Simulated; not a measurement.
Antifluorite Na₂Se

Method: r²SCAN+rVV10 (PAW).

Settings: plane-wave cutoff 560 eV, 10×10×10 k mesh, Fermi–Dirac smearing 0.01 eV, scalar-relativistic PAW data made under PBE.

Cell (relaxed at this level):

Na₂Se is taken in the cubic space group Fm-3m (No. 225), the anti-fluorite structure, Pearson symbol cF12. Conventional cell: a = b = c = 6.751 Å, α = β = γ = 90.00°. Na on 8c is coordinated by 4 Se at 2.923 Å (tetrahedral). Se on 4a is surrounded by 8 Na at 2.923 Å (cubic). (Neighbours: up to the widest gap in distance over summed covalent radii, below 1.35, at either atom; cation-cation and far metal-metal contacts left out.)
(The calculation used a cell of 3 atoms; values per cell refer to that cell.)

```json
{
  "band_gap": "2.63 eV (on the SCF k mesh)"
}
```

Spin–orbit coupling is not included.

Static lattice: no zero-point or thermal effects.

Cost on a shared machine: roughly 80 core-seconds.

The program is a quantum-chemistry and plane-wave code.
